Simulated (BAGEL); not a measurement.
**HF/3-21G (density fitting with qzvpp-jkfit) run of C4H4F+ (SMILES Cc1[cH+]c1F)**

Aim: the energy change on altering one bond length of C4H4F+ at HF/3-21G (density fitting with qzvpp-jkfit), from 2 runs. 

Program for the calculation: BAGEL 1.2.2.

1 further run of the same task is left out (set aside as unsound or not needed).

### Step 1. The system as given

C4H4F+ has 9 atoms, charge +1, and is taken as a singlet. SMILES: `Cc1[cH+]c1F`. The coordinates come from a GFN2-xTB relaxation.

Bond lengths: C1–C2 1.426 Å, C2–C3 1.403 Å, C2–C4 1.397 Å, C3–C4 1.367 Å, C4–F5 1.265 Å, C1–H6 1.099 Å, C1–H7 1.091 Å, C1–H8 1.092 Å, C3–H9 1.072 Å. Some angles: C1–C2–C3 150.4°, C1–C2–C4 151.2°, C3–C2–C4 58.5°, C2–C3–C4 60.6°, C2–C4–C3 61.0°, C2–C4–F5 149.9°, C3–C4–F5 149.2°, C2–C1–H6 108.1°, C2–C1–H7 112.0°, C2–C1–H8 111.6°.

### Step 2. The energy at HF/3-21G (density fitting with qzvpp-jkfit)

File calc.json:

```json
{ "bagel" : [

{
  "title" : "molecule",
  "basis" : "3-21g",
  "df_basis" : "qzvpp-jkfit",
  "angstrom" : true,
  "geometry" : [
    { "atom" : "C", "xyz" : [   -0.840770,   -0.622320,   -0.835870 ] },
    { "atom" : "C", "xyz" : [    0.058970,    0.022870,    0.062520 ] },
    { "atom" : "C", "xyz" : [    0.540840,    0.235220,    1.362490 ] },
    { "atom" : "C", "xyz" : [    1.109770,    0.907920,    0.316920 ] },
    { "atom" : "F", "xyz" : [    1.972280,    1.731870,   -0.104190 ] },
    { "atom" : "H", "xyz" : [   -1.743260,   -0.001290,   -0.920930 ] },
    { "atom" : "H", "xyz" : [   -0.426060,   -0.703660,   -1.842110 ] },
    { "atom" : "H", "xyz" : [   -1.169070,   -1.589210,   -0.449960 ] },
    { "atom" : "H", "xyz" : [    0.497300,    0.018600,    2.411130 ] }
  ]
},
{
  "title" : "hf",
  "charge" : 1
},
{
  "title" : "print",
  "file" : "orbitals.molden",
  "orbitals" : true
}

]}
```

On the command line:

```bash
BAGEL_NUM_THREADS=1 BAGEL calc.json > calc.out
```

What it wrote:

```text
* using 1 threads per process

  ===============================================================
  ===============================================================

  *** Geometry ***

  { "atom" : "C", "xyz" : [     -1.588825,     -1.176014,     -1.579565 ] },
  { "atom" : "C", "xyz" : [      0.111437,      0.043218,      0.118146 ] },
  { "atom" : "C", "xyz" : [      1.022039,      0.444501,      2.574733 ] },
  { "atom" : "C", "xyz" : [      2.097161,      1.715720,      0.598892 ] },
  { "atom" : "F", "xyz" : [      3.727069,      3.272760,     -0.196891 ] },
  { "atom" : "H", "xyz" : [     -3.294284,     -0.002438,     -1.740305 ] },
  { "atom" : "H", "xyz" : [     -0.805137,     -1.329725,     -3.481083 ] },
  { "atom" : "H", "xyz" : [     -2.209222,     -3.003172,     -0.850301 ] },
  { "atom" : "H", "xyz" : [      0.939761,      0.035149,      4.556375 ] },

  Number of auxiliary basis functions:      449

  Since a DF basis is specified, we compute 2- and 3-index integrals:
    o Being stored without compression. Storage requirement is 0.010 GB

  Number of basis functions:       53
  Number of electrons      :       37

    * METHOD: MOLECULE                             0.13

  *** RHF ***

  === Nuclear Repulsion ===
   152.8288977376

      * DIIS with orbital gradients will be used.

  === RHF iteration (3-21g) ===
      0       -251.36036691          0.02050235           0.03
      1       -251.44957258          0.01055516           0.02
      2       -251.47033847          0.00244191           0.03
      3       -251.47211100          0.00044090           0.03
      4       -251.47219303          0.00017408           0.03
      5       -251.47220658          0.00005119           0.03
      6       -251.47220782          0.00002186           0.03
      7       -251.47220805          0.00000628           0.03
      8       -251.47220807          0.00000268           0.03
      9       -251.47220807          0.00000114           0.03
     10       -251.47220807          0.00000038           0.03
     11       -251.47220807          0.00000015           0.03
     12       -251.47220807          0.00000005           0.03
     13       -251.47220807          0.00000002           0.03
     14       -251.47220807          0.00000001           0.03
    * SCF iteration converged.

    * Permanent dipole moment:
           (    0.806170,     0.737110,    -0.648288) a.u.

    * METHOD: HF                                   0.46

    * METHOD: PRINT                                0.00

  ===============================================================
```

Wall time 0.76 s (1 thread of Arm Neoverse V2, shared host).

### Step 3. The distorted shape, same level

File calc.json:

```json
{ "bagel": [

{
  "title": "molecule",
  "basis": "3-21g",
  "df_basis": "qzvpp-jkfit",
  "angstrom": "true",
  "geometry": [
    { "atom": "C", "xyz": [   -1.048134,   -0.581648,   -0.332728 ] },
    { "atom": "C", "xyz": [   -0.148394,    0.063542,    0.565662 ] },
    { "atom": "C", "xyz": [    0.333476,    0.275892,    1.865632 ] },
    { "atom": "C", "xyz": [    0.902406,    0.948592,    0.820062 ] },
    { "atom": "F", "xyz": [    1.764916,    1.772542,    0.398952 ] },
    { "atom": "H", "xyz": [   -1.950624,    0.039382,   -0.417788 ] },
    { "atom": "H", "xyz": [   -0.426060,   -0.703660,   -1.842110 ] },
    { "atom": "H", "xyz": [   -1.376434,   -1.548538,    0.053182 ] },
    { "atom": "H", "xyz": [    0.289936,    0.059272,    2.914272 ] }
  ]
},
{ "title": "hf", "charge": 1 },
{ "title": "print", "file": "orbitals.molden", "orbitals": "true" }

]}
```

On the command line:

```bash
BAGEL_NUM_THREADS=1 BAGEL calc.json > calc.out
```

What it wrote:

```text
* using 1 threads per process

  ===============================================================
  ===============================================================

  *** Geometry ***

  { "atom" : "C", "xyz" : [     -1.980686,     -1.099155,     -0.628765 ] },
  { "atom" : "C", "xyz" : [     -0.280424,      0.120077,      1.068946 ] },
  { "atom" : "C", "xyz" : [      0.630178,      0.521360,      3.525534 ] },
  { "atom" : "C", "xyz" : [      1.705300,      1.792579,      1.549693 ] },
  { "atom" : "F", "xyz" : [      3.335208,      3.349619,      0.753910 ] },
  { "atom" : "H", "xyz" : [     -3.686145,      0.074421,     -0.789505 ] },
  { "atom" : "H", "xyz" : [     -0.805137,     -1.329725,     -3.481083 ] },
  { "atom" : "H", "xyz" : [     -2.601083,     -2.926313,      0.100499 ] },
  { "atom" : "H", "xyz" : [      0.547900,      0.112008,      5.507176 ] },

  Number of auxiliary basis functions:      449

  Since a DF basis is specified, we compute 2- and 3-index integrals:
    o Being stored without compression. Storage requirement is 0.010 GB

  Number of basis functions:       53
  Number of electrons      :       37

    * METHOD: MOLECULE                             0.13

  *** RHF ***

  === Nuclear Repulsion ===
   151.2165177578

      * DIIS with orbital gradients will be used.

  === RHF iteration (3-21g) ===
      0       -251.27604221          0.02006686           0.03
      1       -251.36287594          0.01045206           0.03
      2       -251.38326340          0.00245230           0.02
      3       -251.38509479          0.00041190           0.02
      4       -251.38516802          0.00016951           0.03
      5       -251.38518029          0.00005224           0.03
      6       -251.38518157          0.00002109           0.03
      7       -251.38518179          0.00000591           0.03
      8       -251.38518181          0.00000287           0.03
      9       -251.38518182          0.00000111           0.03
     10       -251.38518182          0.00000036           0.03
     11       -251.38518182          0.00000016           0.03
     12       -251.38518182          0.00000004           0.03
     13       -251.38518182          0.00000002           0.03
     14       -251.38518182          0.00000001           0.03
    * SCF iteration converged.

    * Permanent dipole moment:
           (    0.796413,     0.750530,    -0.570072) a.u.

    * METHOD: HF                                   0.46

    * METHOD: PRINT                                0.01

  ===============================================================
```

Run time: 0.76 s. Hardware: 1 thread of Arm Neoverse V2, shared host.

### Step 4. What came out

Level: HF/3-21G (density fitting with qzvpp-jkfit).

| quantity | value |
| --- | --- |
| first shape: total energy | -251.47221 Eh |
| first shape: HOMO energy | -19.12 eV |
| first shape: LUMO energy | -3.25 eV |
| first shape: HOMO–LUMO gap | 15.87 eV |
| distorted shape: total energy | -251.38518 Eh |
| distorted shape: HOMO energy | -17.37 eV |
| distorted shape: LUMO energy | -3.42 eV |
| distorted shape: HOMO–LUMO gap | 13.95 eV |
| energy change with the C1–H7 bond stretched from 1.091 to 1.637 Å | 2.368 eV |

With the C1–H7 bond stretched from 1.091 to 1.637 Å the energy rises by 2.37 eV (55 kcal/mol). The first shape isn't relaxed at this level, so the change isn't measured from a minimum.
